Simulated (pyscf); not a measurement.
H₃C–CH₂–Zn–OH -> ethane (H₃C–CH₃) + O=Zn, an elimination (singlet surface; C–Zn, H–O broken, C–H formed). Structures and frequencies: ωB97X-D3(BJ)/def2-SVP in PySCF. Energies in kcal/mol from the reactant's lowest structure found, which keeps one soft imaginary mode (26i cm⁻¹) and so isn't quite a minimum.

Small-basis levels: PySCF, no dispersion term, spherical d functions. AM1 to PM7: differences of heats of formation from MOPAC, which are fitted to 298 K values and so differ in kind from electronic energies by zero-point and thermal terms. Cost: rough CPU time at the saddle relative to B3LYP/6-31G*+LANL2DZ, from one job on a shared machine; the entries of 2 and 3 don't rank those levels against each other or against B3LYP/6-31G*+LANL2DZ (a minimal basis such as STO-3G isn't dearer in itself).

| level | barrier | reaction energy | cost |
|---|---|---|---|
| MP2/6-31G*+LANL2DZ | 87.2 | +67.0 | 0.1 |
| BP86/6-31G*+LANL2DZ | 66.2 | +61.3 | 2 |
| B3LYP/STO-3G | 78.2 | -6.1 | 2 |
| M06-2X/6-31G*+LANL2DZ | 84.2 | +78.3 | 2 |
| PBE/def2-SVP | 78.0 | +80.2 | 3 |
| AM1 | 112.9 | +72.6 | – |
| PM7 | 118.9 | +128.6 | – |
| ωB97M-D3(BJ)/def2-TZVP | 103.0 | +85.4 | – |

Against the last row the barrier runs from -36.8 (BP86/6-31G*+LANL2DZ) to +15.9 kcal/mol (PM7). At PBE/def2-SVP, PM7 this geometry lies under one side, so the entry may be no barrier of that level: it is a single point on another level's saddle. ωB97M-D3(BJ)/def2-TZVP has limits of its own. The same reactants have a lower exit, to •H₂C–CH₃ + [HO–Zn]• (no saddle counted: cutting one bond costs +70.3 kcal/mol at ωB97M-D3(BJ)/def2-TZVP, against +103.0 kcal/mol here). This is the saddle that the search found; another between the same sides may lie lower. The closed-shell solutions of the saddle and of O=Zn are unstable towards spin polarisation at ωB97X-D3(BJ)/def2-SVP, so the barriers and reaction energies of the closed-shell calculations, the last row's too, need care: a spin-polarised solution may lie lower. In the def2 sets elements up to Kr have no core potential.
